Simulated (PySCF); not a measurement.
# Unknown compound

An unknown has the formula C$_{3}$H$_{10}$P$_{2}$. Its calculated NMR data are:

1H NMR (400 MHz, computed): δ 2.65 (m, 2H), 1.05 (m, 6H), 0.94 (m, 2H).

13C{1H} NMR (computed): δ 21.9, 19.4 (2C).

Calculated, not measured (PySCF 2.14): coordinates at the GFN2-xTB level, GIAO PBE0/pcSseg-1 shieldings. In vacuum, averaged over atoms made equivalent by symmetry, fast rotation or ring inversion, non-relativistic Hamiltonian, single conformer.

Scale: TMS for 1H, 13C (reference shieldings calculated alike).

What is the structure?

Answers


2 carbon signals for 3 carbons: some carbons are equivalent by symmetry or fast rotation. Carbon types of the structure: 1 × CH2, 2 × CH3, leaving 2 H on heteroatoms. δC 21.9: sp3 CH2 bonded to 2 P. δC 19.4: methyl carbon bonded to P. δH 2.65: hydrogen on a phosphorus bonded to C. δH 1.05: hydrogen on a methyl carbon bonded to P. δH 0.94: hydrogen on an sp3 CH2 bonded to 2 P.

These data were computed for SMILES CP(C)CP.

This is the structure that produced the data.

Splittings by 31P in the carbon and heteronuclear signals aren't shown, as no couplings were computed. Shifts are as computed. Against solution values, carbons near 30 ppm lie about +3 ppm off and those near 130 ppm about +5 ppm. Of 1211 compounds with measured shifts, 218 miss one by over three times the rms of a fit or turn the order of signals round; such compounds aren't used in these exercises. Multiplicities follow the n + 1 count of equivalent neighbours, as no J values were calculated; m marks all less simple cases, F and P coupling included.

The PBE0/pcSseg-1 NMR shielding run behind this (15 atoms in its input) needed 59 s (wall time) on one thread (processor not recorded).
